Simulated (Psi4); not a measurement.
# AlH2O2 (SMILES [OH][Al][OH]) at U-wB97M-V/pcseg-3 (density fitting, sweep point 4)

What is the vertical ionisation energy of AlH2O2 at U-wB97M-V/pcseg-3 (density fitting, sweep point 4)? 

The results are computed with Psi4 1.11.

### Step 1. Starting point

The species is AlH2O2 (5 atoms), meant as a doublet with charge 0. SMILES: `[OH][Al][OH]`. The coordinates come from a PBE0-D4/def2-TZVP relaxation. This is one conformer, not always the lowest.

Bond lengths: O1–Al2 1.696 Å, Al2–O3 1.703 Å, O1–H4 0.958 Å, O3–H5 0.956 Å. Angles: O1–Al2–O3 119.0°, Al2–O1–H4 122.5°, Al2–O3–H5 123.1°.

### Step 2. The energy at U-wB97M-V/pcseg-3 (density fitting, sweep point 4)

The input, alh2o2.in:

```
memory 1600 MB

molecule mol {
  0 2
  O     -2.97348406    -0.61340510    -0.44880995
  Al     0.03495993    -1.55921303     0.12283220
  O      2.36102382     0.65819161     0.30235618
  H     -3.41983737     1.12589883    -0.67878962
  H      4.09144603     0.24906590     0.62436551
  units bohr
  symmetry c1
}

set {
  basis                pcseg-3
  reference            uks
  puream               true
  scf_type             df
  dft_radial_points    99
  dft_spherical_points 590
  maxiter              150
}

e_tot = energy('wb97m-v')
```

Started as:

```
$ psi4 -n 1 alh2o2.in alh2o2.out
```

alh2o2.out, cut to the lines that bear on the results:

```text
[...]
  Running in c1 symmetry.
[...]
  Nuclear repulsion =   93.602370558138546
[...]
  Multiplicity = 2
[...]
  Nalpha       = 16
  Nbeta        = 15
[...]
    Number of basis functions: 250
[...]
   @DF-UKS iter   1:  -393.81317530217069   -6.94277e-01   4.04548e-03 DIIS/ADIIS
[...]
   @DF-UKS iter   9:  -394.18253158228032   -8.47431e-08   2.17532e-07 DIIS
[...]
   @S^2 Observed:                7.510075713E-01
[...]
    Orbital Energies [Eh]
    ---------------------
    Alpha Occupied:
       1A    -56.273249     2A    -19.323768     3A    -19.315860
       4A     -4.286328     5A     -2.800990     6A     -2.799953
       7A     -2.795374     8A     -1.110096     9A     -1.098393
      10A     -0.623866    11A     -0.600166    12A     -0.473437
      13A     -0.451426    14A     -0.447993    15A     -0.425322
      16A     -0.286761
    Alpha Virtual:
      17A      0.024424    18A      0.034046    19A      0.039407
      20A      0.063192    21A      0.090177    22A      0.101590
      23A      0.131217    24A      0.164917    25A      0.200563
[...]
  @DF-UKS Final Energy:  -394.18253158228032
   => Energetics <=
    Nuclear Repulsion Energy =             93.6023705581385457
    One-Electron Energy =                -732.6637664061164514
    Two-Electron Energy =                 271.9809324497654188
    DFT Exchange-Correlation Energy =     -27.2313896857191935
    Empirical Dispersion Energy =           0.0000000000000000
    VV10 Nonlocal Energy =                  0.1293215016513697
    Total Energy =                       -394.1825315822803191
[...]
 Multipole Moments:
 ------------------------------------------------------------------------------------
     Multipole            Electronic (a.u.)      Nuclear  (a.u.)        Total (a.u.)
 ------------------------------------------------------------------------------------
 L = 1.  Multiply by 2.5417464519 to convert [e a0] to [Debye]
 Dipole X            :          0.1439386            0.3823639            0.5263025
 Dipole Y            :         -1.8722210            1.7793598           -0.0928612
 Dipole Z            :          0.1893250           -0.0952680            0.0940570
 Magnitude           :                                                    0.5426456
[...]
```

Run time: 4.7 min. Hardware: 1 thread of Intel Xeon Platinum 8375C at 2.90GHz (Ice Lake), shared host; peak memory 1.3 GiB.

### Step 3. The singlet cation, same level

The input, alh2o2.in:

```
memory 1600 mb

molecule {
  1 1
  O     -2.97348406    -0.61340510    -0.44880995
  Al     0.03495993    -1.55921303     0.12283220
  O      2.36102382     0.65819161     0.30235618
  H     -3.41983737     1.12589883    -0.67878962
  H      4.09144603     0.24906590     0.62436551
  units au
  symmetry c1
}

set {
  basis                pcseg-3
  reference            rks
  puream               true
  scf_type             df
  dft_radial_points    99
  dft_spherical_points 590
}

energy_value, wavefunction = energy('wb97m-v', return_wfn=True)
print_variables()
```

Started as:

```
$ psi4 -n 1 alh2o2.in alh2o2.out
```

alh2o2.out, cut to the lines that bear on the results:

```text
[...]
  Running in c1 symmetry.
[...]
  Nuclear repulsion =   93.602370558138546
[...]
  Multiplicity = 1
[...]
  Nalpha       = 15
  Nbeta        = 15
[...]
    Number of basis functions: 250
[...]
   @DF-RKS iter   1:  -393.53940319160449   -4.20505e-01   3.85963e-03 ADIIS/DIIS
[...]
   @DF-RKS iter   9:  -393.87971387803037   -1.78139e-07   2.80421e-07 DIIS
[...]
    Orbital Energies [Eh]
    ---------------------
    Doubly Occupied:
       1A    -56.602446     2A    -19.575001     3A    -19.544189
       4A     -4.609723     5A     -3.124543     6A     -3.123855
       7A     -3.116588     8A     -1.346689     9A     -1.320747
      10A     -0.856512    11A     -0.826087    12A     -0.701481
      13A     -0.679998    14A     -0.669164    15A     -0.649285
[...]
  @DF-RKS Final Energy:  -393.87971387803037
   => Energetics <=
    Nuclear Repulsion Energy =             93.6023705581385457
    One-Electron Energy =                -724.4924587350492402
    Two-Electron Energy =                 263.9989557340626902
    DFT Exchange-Correlation Energy =     -27.1153810967356499
    Empirical Dispersion Energy =           0.0000000000000000
    VV10 Nonlocal Energy =                  0.1267996615532675
    Total Energy =                       -393.8797138780303726
[...]
 Multipole Moments:
 ------------------------------------------------------------------------------------
     Multipole            Electronic (a.u.)      Nuclear  (a.u.)        Total (a.u.)
 ------------------------------------------------------------------------------------
 L = 1.  Multiply by 2.5417464519 to convert [e a0] to [Debye]
 Dipole X            :          0.5655682            0.3823639            0.9479321
 Dipole Y            :         -3.2905817            1.7793598           -1.5112219
 Dipole Z            :          0.3843716           -0.0952680            0.2891036
 Magnitude           :                                                    1.8071933
[...]
```

Run time: 3.9 min. Hardware: 1 thread of Intel Xeon Platinum 8375C at 2.90GHz (Ice Lake), shared host; peak memory 1.3 GiB.

### Step 4. Results

Level: U-wB97M-V/pcseg-3 (density fitting, sweep point 4).

| quantity | value |
| --- | --- |
| doublet AlH2O2: total energy | -394.18253 Eh |
| doublet AlH2O2: dipole moment | 1.38 D |
| doublet AlH2O2: HOMO energy (highest over α and β) | -7.80 eV |
| doublet AlH2O2: LUMO energy (lowest over α and β) | -1.16 eV |
| doublet AlH2O2: ⟨S²⟩ | 0.751 |
| singlet cation: total energy | -393.87971 Eh |
| singlet cation: HOMO energy | -17.67 eV |
| singlet cation: LUMO energy | -8.65 eV |
| singlet cation: HOMO–LUMO gap | 9.02 eV |
| vertical ionisation energy (to the singlet cation) | 8.240 eV |

In words: The vertical ionisation energy comes to 8.24 eV (795 kJ/mol). 
